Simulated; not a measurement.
**Relaxing Fe3Mo**

Method: DFT PBE, scalar-relativistic, plane waves, PAW. Cutoff 420 eV, Γ-centred k mesh, Gaussian smearing, collinear spin, first started from parallel moments.

Fe3Mo was placed on the ReO3 structure type (Pm-3m, No. 221), with Mo in place of Re, Fe in place of O, at a guessed volume.

```xyz
4
Lattice="3.7483 0.0000 0.0000 0.0000 3.7483 0.0000 0.0000 0.0000 3.7483" Properties=species:S:1:pos:R:3 pbc="T T T"
Fe    1.8741    0.0000    0.0000
Fe    0.0000    1.8741    0.0000
Fe    0.0000    0.0000    1.8741
Mo    0.0000    0.0000    0.0000
```

Cell and atoms relax at zero pressure; the relaxation can't lower the symmetry of the start. After a coarse first stage the cell is made exact in the group found at 0.06 Å.

Formation energies are uncorrected and refer to the elements' standard structures at the same level.

What does it relax into?

It keeps Pm-3m (No. 221). The result has the ReO3 structure. Conventional cell: a = 4.507 Å. Fe is coordinated by 2 Mo at 2.25 Å; around Mo lie 6 Fe at 2.25 Å.

Space group Pm-3m (No. 221). a = 4.507 Å, b = 4.507 Å, c = 4.507 Å, α = 90.00°, β = 90.00°, γ = 90.00°
```json
{"atom": "Fe", "site": "3d", "symmetry": "4/mm.m", "x": "0.5000", "y": "0.0000", "z": "0.0000"}
{"atom": "Mo", "site": "1a", "symmetry": "m-3m", "x": "0.0000", "y": "0.0000", "z": "0.0000"}
```

What are its volume, energy, gap and moment?

The volume per atom is 22.89 Å³ and the density is 4.78 g/cm³. The energy over the elements is 2.12 eV/atom. The gap on the 10×10×10 mesh is 0 eV (a metal), the net moment per atom is 1.35 μB and the largest site moment is 1.92 μB.

The final run used a 10×10×10 mesh on its 4-atom cell and 0.10 eV smearing. For metals, differences of a few meV/atom aren't resolved. Symmetry constrained the relaxation, so the result can be a saddle point.

Cost: 3 runs of about 2.8 core-minutes in all, on Intel Xeon Platinum 8488C (Sapphire Rapids) (shared hosts).